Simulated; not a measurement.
Input (r2SCAN/def2-TZVPD):

Input:
```yaml
crystal:
  periodic: [false, false, false]
  atoms:
    - {symbol: C, position_ang: [0.01118773, 0.75889942, -0.01238914]}
    - {symbol: C, position_ang: [1.30488840, 1.02329449, 0.00343307]}
    - {symbol: Cl, position_ang: [-0.63700773, -0.85323169, 0.00417952]}
    - {symbol: H, position_ang: [-0.75905041, 1.51625302, -0.03695357]}
    - {symbol: H, position_ang: [2.05291747, 0.24314247, 0.02802818]}
    - {symbol: H, position_ang: [1.63880765, 2.05237986, -0.00839007]}
basis:
  gaussian:
    orbitals: def2-TZVPD
hamiltonian:
  xc: {name: r2SCAN}
magnetization: {spin_polarized: true, initial_magnetization: 2}
```

Output:

```
Functional definition: r2SCAN
integrals: 0.05 GiB planned
781 factors; their error is unknown
mean field: 0.59 GiB planned
mean field evaluation 1: about -14618.8276 eV, gradient 5.9e1 eV
mean field evaluation 2: about -14513.2570 eV, gradient 1.4e2 eV
mean field evaluation 4: about -14639.5292 eV, gradient 7.3e0 eV
mean field evaluation 8: about -14639.8808 eV, gradient 1.0e-1 eV
mean field evaluation 16: about -14639.8541 eV, gradient 4.4e-3 eV
mean field evaluation 32: about -14636.8106 eV, gradient 4.9e-5 eV
mean field -14639.85406632 eV, -538.0047136879 hartree, gradient 4.1e-5 eV, S^2 2.012427; 2 other end points of the search recorded, 0 dependent functions left out
reference -14639.85409018 eV, -538.0047145646 hartree; 17, 15 occupied and 130, 132 virtual orbitals, 781 factors
Total energy: -14639.85409018 eV, -538.0047145646 hartree
```

This state (charge 0, triplet) is run at the relaxed geometry of the species with charge 0 and multiplicity 1, and is a spin state other than that species' own.
